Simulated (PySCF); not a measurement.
## Structure from NMR data

The spectra below were simulated for a compound C$_{6}$H$_{5}$NO$_{2}$.

1H NMR (500 MHz, computed): δ 8.79 (d, 2H), 7.99 (m, 1H), 7.85 (m, 2H).

13C{1H} NMR (computed): δ 151.0 (C), 141.4 (CH), 134.3 (CH, 2C), 132.1 (CH, 2C).

Theoretical values (PySCF 2.14.0 with density-fitted response routines): NMR shieldings at PBE0/pcSseg-1/GIAO, geometry: GFN2-xTB. Fast rotation and ring inversion assumed for equivalent nuclei, in vacuum, one computed conformer, no relativistic terms.

Chemical shifts δ = σref − σ; 1H, 13C against TMS, all at this level.

Problem. Choose the structure that fits.
A. CC1=COC(=O)[C@@H]1C#N
B. O=[N+]([O-])c1ccccc1
C. CC1=COC(C#N)=CO1

Solution. B. 

Rings plus π bonds: 5 (1 ring in the answer). 4 carbon signals for 6 carbons: some carbons are equivalent by symmetry or fast rotation. Carbon types of the structure: 1 × C, 5 × CH, which accounts for all hydrogens. δC 151.0: aromatic carbon bearing nitrogen; σ withdrawal by the attached heteroatom moves it downfield of the ring CH carbons. δC 141.4, 134.3, 132.1: aromatic CH. δH 8.79, 7.99, 7.85: hydrogen on an aromatic CH; the ring current deshields protons in the ring plane.

The others: CC1=COC(=O)[C@@H]1C#N would give 6 carbon signals, not 4; CC1=COC(C#N)=CO1 would give 6 carbon signals, not 4.

Shifts are as computed. Against solution values, carbons near 30 ppm lie about +3 ppm off and those near 130 ppm about +5 ppm. Of 1211 compounds with measured shifts, 218 miss one by over three times the rms of a fit or turn the order of signals round; such compounds aren't used in these exercises. Multiplicities follow the n + 1 count of equivalent neighbours, as no J values were calculated; m marks all less simple cases, F and P coupling included.

Timing: 3 timed runs behind this (PBE0/pcSseg-1 NMR shielding; inputs of 14 atoms) took 21 to 25 s of wall time each, on one thread of Arm Neoverse V1 (where recorded). Some hosts were shared with other jobs, which can slow a run.
